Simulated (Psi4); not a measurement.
# BH3O (BH2(OH)) at PBE/def2-TZVP (sweep point 8)

Aim: the vertical electron affinity of BH3O (BH2(OH)) at PBE/def2-TZVP (sweep point 8), from 2 runs. 

Program for the calculation: Psi4 1.11.

## 1. The structure to begin with

The species is BH3O (5 atoms), meant as a singlet with charge 0. As SMILES, `[H]B([H])O`. Geometry: relaxed at GFN2-xTB. This is one conformer, not always the lowest.

Bond lengths: B1–O4 1.325 Å, B1–H2 1.172 Å, B1–H3 1.182 Å, O4–H5 0.958 Å. Angles: B1–O4–H5 117.9°, H2–B1–O4 115.8°, H3–B1–O4 122.8°, H2–B1–H3 121.4°.

## 2. A single-point energy at PBE/def2-TZVP (sweep point 8)

job.in

```
memory 1.6 GB

molecule system {
  0 1
  B      0.270970     0.302480    -0.108500
  H      1.403550     0.390040    -0.395610
  H     -0.432910     1.251360    -0.080700
  O     -0.159420    -0.918700     0.174490
  H     -1.082200    -1.025180     0.410320
  symmetry c1
}

set basis def2-TZVP
set puream true
set scf_type pk
set dft_radial_points 250
set dft_spherical_points 1202

e = energy("pbe")
```

The run is started by

```bash
$ psi4 -i job.in -o job.out -n 1
```

job.out:

```text
[...]
  Running in c1 symmetry.
[...]
  Nuclear repulsion =   30.808510932835333
[...]
  Multiplicity = 1
[...]
  Nalpha       = 8
  Nbeta        = 8
[...]
    Number of basis functions: 80
[...]
   @RKS iter   1:  -101.57770548201844   -2.81794e-01   9.52742e-03 ADIIS/DIIS
[...]
   @RKS iter   8:  -101.81539907996289   -1.68217e-08   4.89637e-07 DIIS
[...]
    Orbital Energies [Eh]
    ---------------------
    Doubly Occupied:
       1A    -18.783482     2A     -6.511746     3A     -0.960185
       4A     -0.534867     5A     -0.407417     6A     -0.358662
       7A     -0.337749     8A     -0.266031
[...]
  @RKS Final Energy:  -101.81539907996289
   => Energetics <=
    Nuclear Repulsion Energy =             30.8085109328353326
    One-Electron Energy =                -199.1599824431570482
    Two-Electron Energy =                  80.2003582113548816
    DFT Exchange-Correlation Energy =     -13.6642857809960478
    Empirical Dispersion Energy =           0.0000000000000000
    VV10 Nonlocal Energy =                  0.0000000000000000
    Total Energy =                       -101.8153990799628872
[...]
 Multipole Moments:
 ------------------------------------------------------------------------------------
     Multipole            Electronic (a.u.)      Nuclear  (a.u.)        Total (a.u.)
 ------------------------------------------------------------------------------------
 L = 1.  Multiply by 2.5417464519 to convert [e a0] to [Debye]
 Dipole X            :         -0.2572464           -0.3836744           -0.6409208
 Dipole Y            :         -1.0319196            0.9515604           -0.0803593
 Dipole Z            :          0.2182555           -0.0525035            0.1657520
 Magnitude           :                                                    0.6668664
[...]
```

It took 24 s on 1 thread of Intel Xeon 6975P-C (Granite Rapids), shared host; peak memory 1.2 GiB.

## 3. The doublet anion, same level

job.dat

```
memory 1600 MB

molecule geom {
  -1 2
  B      0.270970     0.302480    -0.108500
  H      1.403550     0.390040    -0.395610
  H     -0.432910     1.251360    -0.080700
  O     -0.159420    -0.918700     0.174490
  H     -1.082200    -1.025180     0.410320
  units angstrom
  symmetry c1
}

set globals {
  basis                def2-TZVP
  reference            uks
  puream               true
  scf_type             pk
  dft_radial_points    250
  dft_spherical_points 1202
  maxiter              150
}

energy('pbe')
print_variables()
```

The run is started by

```bash
$ psi4 -n 1 job.dat job.out
```

job.out:

```text
[...]
  Running in c1 symmetry.
[...]
  Nuclear repulsion =   30.808510932835333
[...]
  Multiplicity = 2
[...]
  Nalpha       = 9
  Nbeta        = 8
[...]
    Number of basis functions: 80
[...]
   @UKS iter   1:  -101.25489282681522    4.10187e-02   1.22750e-02 ADIIS/DIIS
[...]
   @UKS iter  10:  -101.75607616497389   -2.87991e-08   5.31982e-07 DIIS
[...]
   @S^2 Observed:                7.520894745E-01
[...]
    Orbital Energies [Eh]
    ---------------------
    Alpha Occupied:
       1A    -18.523061     2A     -6.234781     3A     -0.711402
       4A     -0.289121     5A     -0.160853     6A     -0.112208
       7A     -0.092508     8A     -0.021857     9A      0.162210
    Alpha Virtual:
      10A      0.183099    11A      0.231941    12A      0.254939
      13A      0.284808    14A      0.315657    15A      0.328877
      16A      0.390858    17A      0.515027    18A      0.547064
      19A      0.563014    20A      0.623692    21A      0.647316
      22A      0.649876    23A      0.662614    24A      0.719877
      25A      0.746634    26A      0.859588    27A      0.893111
[...]
  @UKS Final Energy:  -101.75607616497389
   => Energetics <=
    Nuclear Repulsion Energy =             30.8085109328353326
    One-Electron Energy =                -203.1428176384617359
    Two-Electron Energy =                  84.4520056762550837
    DFT Exchange-Correlation Energy =     -13.8737751356025711
    Empirical Dispersion Energy =           0.0000000000000000
    VV10 Nonlocal Energy =                  0.0000000000000000
    Total Energy =                       -101.7560761649738907
[...]
 Multipole Moments:
 ------------------------------------------------------------------------------------
     Multipole            Electronic (a.u.)      Nuclear  (a.u.)        Total (a.u.)
 ------------------------------------------------------------------------------------
 L = 1.  Multiply by 2.5417464519 to convert [e a0] to [Debye]
 Dipole X            :         -0.6936857           -0.3836744           -1.0773601
 Dipole Y            :         -2.3320466            0.9515604           -1.3804862
 Dipole Z            :          0.5086602           -0.0525035            0.4561568
 Magnitude           :                                                    1.8095652
[...]
```

It took 44 s on 1 thread of Intel Xeon 6975P-C (Granite Rapids), shared host; peak memory 1.2 GiB.

## 4. Outcome

Level: PBE/def2-TZVP (sweep point 8).

```
                                         quantity          value
                       singlet BH3O: total energy  -101.81540 Eh
                      singlet BH3O: dipole moment         1.70 D
                        singlet BH3O: HOMO energy       -7.24 eV
                        singlet BH3O: LUMO energy       -1.30 eV
                      singlet BH3O: HOMO–LUMO gap        5.94 eV
                      doublet anion: total energy  -101.75608 Eh
doublet anion: HOMO energy (highest over α and β)        4.41 eV
 doublet anion: LUMO energy (lowest over α and β)        4.98 eV
                              doublet anion: ⟨S²⟩          0.752
vertical electron affinity (to the doublet anion)      -1.614 eV
```

**Reading.** The anion lies 1.61 eV (156 kJ/mol) above the neutral: the electron isn't bound at this level, and such a value depends on the basis. Without diffuse functions anions come out too high. The HOMO (doublet anion) lies at positive energy, 4.41 eV, as semi-local functionals often give for anions; only total energies tell whether the electron is bound.
